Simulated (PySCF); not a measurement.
Homolysis of single bonds, series allyl-X. Gas-phase values, no solvent. One relaxed conformer stands for each flexible species; it need not be the lowest. Strings in code marks are SMILES.

B3LYP has the VWN-RPA correlation part, as in Gaussian. 

A: radical fragment (`[CH2]F`)
B: radical fragment (`[OH]`)
C: radical fragment (`C=CC[S]` (C–C–C–S torsion 119°))
D: radical fragment (`C([CH2])#C`)

Task: Order them by highest occupied spin orbital (lowest first) at the level B3LYP-D3(BJ)/def2-TZVP // PBE0-D4/def2-TZVP (PySCF).

Result: B (-8.84 eV), C (-6.45 eV), A (-6.09 eV), D (-6.03 eV)
